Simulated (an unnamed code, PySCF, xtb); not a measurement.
Dimer: HF (SMILES F) (first 2 atoms) with HF (SMILES F); geometry from B3LYP-D3(BJ)/def2-TZVP, rigid monomers moved along the line of their centres of mass till H2···F3 is 2.08 Å.
(charge 0, multiplicity 1):
| atom | x (Å) | y (Å) | z (Å) |
|---|---|---|---|
| F | -0.0844 | 0.7166 | -0.1492 |
| H | -0.0478 | 0.5509 | 0.7670 |
| F | 0.4032 | -0.1472 | 2.6690 |
| H | 1.0781 | -0.7840 | 2.6664 |

Monomers are frozen at their geometry in the pair; levels with a basis set take the counterpoise correction. Rows marked so take none.

Frozen-core correlation. Rows in 3-21G, 6-31G* carry no dispersion term and start afresh at each structure (6-31G* with six Cartesian d functions).

Codes used: the unnamed code with Gaussian orbitals; PySCF for 3-21G rows, 6-31G* rows, the dispersion terms; xtb for the GFN methods.

| level | interaction energy (kJ/mol) |
|---|---|
| GFN1-xTB | -15.2 |
| GFN2-xTB | -17.9 |
| HF/3-21G (no counterpoise) | -36.2 |
| HF/6-31G* | -18.1 |
| HF/aug-cc-pVTZ | -15.4 |
| PBE/def2-TZVPPD | -17.3 |
| PBE-D4/def2-TZVPPD | -18.0 |
| PBE0-D3(BJ)/def2-TZVPPD | -18.0 |
| CCSD/aug-cc-pVQZ | [?] |

Q: Some entries are withheld; supply them.

A: 
- CCSD/aug-cc-pVQZ, interaction energy (kJ/mol): -16.8
